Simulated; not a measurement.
Saddle point of C$_{2}$H$_{5}$FO, closed shell (C₂H₄O (CC=O) + HF → C₂H₄O (C=CO) + HF; bonds formed: H1–F7, O5–H6; bonds broken: H1–C2, H6–F7), PBE0-D4/def2-TZVP structure:

```
atom    x (Å)    y (Å)    z (Å)
  H1  -0.7901   0.5778   0.5257
  C2   0.5395   0.5179   0.4845
  C3   0.5646  -0.7125  -0.1835
  H4   1.2624  -1.5127   0.0752
  O5  -0.3065  -1.0289  -1.0587
  H6  -1.1181  -0.3447  -0.8874
  F7  -1.8575   0.4797  -0.1167
  H8   0.4932   1.3945  -0.1641
  H9   1.2126   0.6290   1.3251
```

Energies are electronic, without zero-point energy. Barriers and step energies count from the start structure reached by relaxing down the imaginary mode; all methods use the PBE0-D4 structures, on which another method's saddle can fall below an end. Computed with an electronic-structure code (basis: def2-TZVPP, with def2-QZVPP for the basis limit); correlated methods freeze the cores. B3LYP uses VWN-RPA correlation. Extrapolation: Hartree–Fock as exp(−7.88 √X), correlation as X^−2.97.

| method | barrier (kcal/mol) | step energy (kcal/mol) |
| --- | --- | --- |
| SPW92 | ? | 12.51 |
| PBE-D4 | 28.93 | 13.60 |
| BLYP-D4 | 32.74 | 14.39 |
| r2SCAN-D4 | ? | 13.86 |
| B97M-V | 37.06 | 14.90 |
| PBE0-D4 | 34.53 | 13.75 |
| B3LYP-D4 | 36.63 | 14.46 |
| r2SCAN0-D4 | 35.72 | 13.85 |
| BHLYP-D4 | 42.82 | 15.09 |
| CAM-B3LYP-D4 | 36.94 | 15.13 |
| wB97X-V | 38.51 | 15.69 |
| wB97M-V | 37.65 | 14.24 |
| B2PLYP | 38.57 | 15.00 |
| PBE-QIDH | 38.66 | 14.46 |
| RPA on PBE | 39.92 | 15.28 |
| HF | 56.43 | 16.73 |
| MP2 | ? | 14.47 |
| CCSD | 44.44 | 14.84 |
| CCSD(T) | 41.24 | 14.60 |

Problem. Fill in the withheld barriers. (An estimate is asked for; the value comes from the calculation.)

Solution. By the calculation: SPW92 19.07; r2SCAN-D4 31.36; MP2 39.97 kcal/mol. Each is the energy of the saddle less that of the start structure, by the same method.

For comparison, the barrier by CCSD(T) at an estimated basis limit (MP2 extrapolated from triple and quadruple zeta, plus CCSD(T) − MP2 in triple zeta) is 41.01 kcal/mol.

No T1 diagnostic of these runs exceeds 0.019.

For scale, one of the runs: CCSD(T)/def2-TZVPP, 194 basis functions, launched by `dft run in.yaml --threads 4 --pin off --events-out ev --progress --plain --max-ram 9574MiB`. Time: 41 s of wall clock on 4 CPU threads of a Oxide Virtual Turin-like; the host was shared. Peak host memory: 2.4 GiB.
